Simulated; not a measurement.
Saddle point of C2H4O2, singlet (C₂H₄O₂ (CC(=O)O) → C₂H₄O₂ (CC(=O)O); bonds formed: H1–O5; bonds broken: H1–O2), PBE0-D4/def2-TZVP structure:

```xyz
8
angstrom
H -0.4820 -0.6746 -1.8244
O 0.3647 0.2638 -1.5499
C -0.1088 -0.1845 -0.4618
C 0.2397 0.3198 0.8849
O -0.9432 -1.1103 -0.6975
H 1.2636 0.6882 0.8982
H -0.4264 1.1544 1.1182
H 0.0923 -0.4569 1.6322
```

Energies are electronic, without zero-point energy. Barriers and step energies count from the start structure reached by relaxing down the imaginary mode; all methods use the PBE0-D4 structures, on which another method's saddle can fall below an end. Computed with an electronic-structure code (basis: def2-TZVPP, with def2-QZVPP for the basis limit); correlated methods freeze the cores. B3LYP uses VWN-RPA correlation. Extrapolation: Hartree–Fock as exp(−7.88 √X), correlation as X^−2.97.

```json
{"method": "SPW92", "barrier (eV)": "1.114", "step energy (eV)": "0.000"}
{"method": "PBE-D4", "barrier (eV)": "1.266", "step energy (eV)": "0.000"}
{"method": "BLYP-D4", "barrier (eV)": "1.382", "step energy (eV)": "0.000"}
{"method": "r2SCAN-D4", "barrier (eV)": "?", "step energy (eV)": "0.000"}
{"method": "B97M-V", "barrier (eV)": "1.548", "step energy (eV)": "0.000"}
{"method": "PBE0-D4", "barrier (eV)": "1.446", "step energy (eV)": "0.000"}
{"method": "B3LYP-D4", "barrier (eV)": "1.514", "step energy (eV)": "0.000"}
{"method": "r2SCAN0-D4", "barrier (eV)": "1.526", "step energy (eV)": "0.000"}
{"method": "BHLYP-D4", "barrier (eV)": "1.724", "step energy (eV)": "0.000"}
{"method": "CAM-B3LYP-D4", "barrier (eV)": "?", "step energy (eV)": "0.000"}
{"method": "wB97X-V", "barrier (eV)": "?", "step energy (eV)": "0.000"}
{"method": "wB97M-V", "barrier (eV)": "1.498", "step energy (eV)": "0.000"}
{"method": "B2PLYP", "barrier (eV)": "1.491", "step energy (eV)": "0.000"}
{"method": "PBE-QIDH", "barrier (eV)": "1.504", "step energy (eV)": "0.000"}
{"method": "RPA on PBE", "barrier (eV)": "1.459", "step energy (eV)": "0.000"}
{"method": "HF", "barrier (eV)": "2.069", "step energy (eV)": "0.000"}
{"method": "MP2", "barrier (eV)": "1.432", "step energy (eV)": "0.000"}
{"method": "CCSD", "barrier (eV)": "1.625", "step energy (eV)": "0.000"}
{"method": "CCSD(T)", "barrier (eV)": "1.516", "step energy (eV)": "0.000"}
```

(1) Fill in the withheld barriers. (Judge from chemistry; the value comes from the calculation.)

T1 diagnostic: at most 0.018.

Answers

(1) Computed: CAM-B3LYP-D4 1.525; r2SCAN-D4 1.403; wB97X-V 1.515 eV. Each is the energy of the saddle less that of the start structure, by the same method.

For comparison, the barrier by CCSD(T) at an estimated basis limit (MP2 extrapolated from triple and quadruple zeta, plus CCSD(T) − MP2 in triple zeta) is 1.516 eV.

For scale, one of the runs: CCSD(T)/def2-TZVPP, 180 basis functions (an equivalent command: `dft run in.yaml --threads 2`). Hardware: 2 CPU threads, shared host. Wall time 48 s; peak host memory 1.9 GiB.
